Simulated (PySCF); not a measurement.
Identify the unknown among the candidates.

All candidates are C3H4O2.

- 13C NMR: chemical shifts (computed TMS as zero) by class: 210.3 (1 C), 94.8 (2 C) ppm [GIAO PBE0/pcSseg-1]
- Dipole: 1.07 D [PBE0/def2-SVPD]
- Couplings: largest of the computed one-bond spin–spin couplings (means over like bonds): 13C–1H +154.7 (×4), 13C–13C +35.1 (×2), 17O–13C +31.3, 17O–13C +16.1 (×2) Hz [B3LYP/pcJ-1]
- Rotational structure: rotational constants A, B, C: 12.498, 5.004, 3.743 GHz [GFN2-xTB]
- Triplet: lowest triplet excitation (Tamm–Dancoff): 3.80 eV [TDA PBE0/def2-SVPD]
- Polarisability: 40.8 au [PBE0/def2-SVPD]

Gas-phase values; electronic properties from PySCF, density fitting. Levels stand in brackets. Isolated species at its GFN2-xTB geometry, gas phase. NMR values are class means; diastereotopic atoms form classes of their own.

Question: Which candidate is it?
A. `O=C1CCO1` (2-oxetanone)
B. `O=C1COC1` (3-oxetanone)
C. `O=C[C@H]1CO1` (glycidaldehyde)

Answer: B. It is `O=C1COC1`. Numbering: `[O:1]=[C:2]1[CH2:3][O:4][CH2:5]1`. Its formula, C3H4O2, gives 2 degrees of unsaturation: 1 ring and 1 π bond in the structure found. 3 carbons fall into 2 classes; from least to most shielded: ketone carbonyl carbon [C2] (210.3 ppm), ring sp3 carbon bound to oxygen [C3/C5] (94.8 ppm, 2 C). The couplings run between: +154.7 Hz, sp3 carbon bound to oxygen [C3] and its hydrogen (with 3 like pairs); +35.1 Hz, ketone carbonyl carbon [C2] and sp3 carbon bound to oxygen [C3] (with 1 like pair); +31.3 Hz, ketone oxygen [O1] and ketone carbonyl carbon [C2]; +16.1 Hz, cyclic ether oxygen [O4] and sp3 carbon bound to oxygen [C3] (with 1 like pair). The optimised geometry has point group C2v and is an asymmetric top.

The others, at the same levels:
- `O=C[C@H]1CO1` fails: its computed lowest triplet excitation (Tamm–Dancoff) is 3.57 eV (against 3.80 eV), rotational constant A is 18.909 GHz (against 12.498 GHz) and smallest rotational constant is 3.152 GHz (against 3.743 GHz).
- `O=C1CCO1` fails: it has 3 carbon classes against 2; its computed 13C shifts are 171.1 (1 C), 58.9 (1 C), 42.2 (1 C) ppm, lowest triplet excitation (Tamm–Dancoff) is 5.47 eV (against 3.80 eV) and smallest rotational constant is 3.922 GHz (against 3.743 GHz).

Each candidate is one conformer, not necessarily the lowest. Dipoles, sizes and rotational constants follow the conformer. The torsions of the flexible species, by atom-mapped SMILES:
- `[O:1]=[CH:2][C@H:3]1[CH2:4][O:5]1`: O1–C2–C3–C4 133°

Wall times with 9 atoms in the input: PBE0/pcSseg-1 NMR shielding (2 runs), 4.9 to 6 s each; TDDFT PBE0/def2-SVPD (3 runs), 9.2 to 14 s each; B3LYP/pcJ-1 indirect spin-spin coupling, 30 s. They ran on one thread of Arm Neoverse V1 (where recorded). Each time covers all that its run computed. Some hosts were shared, so the times are rough.
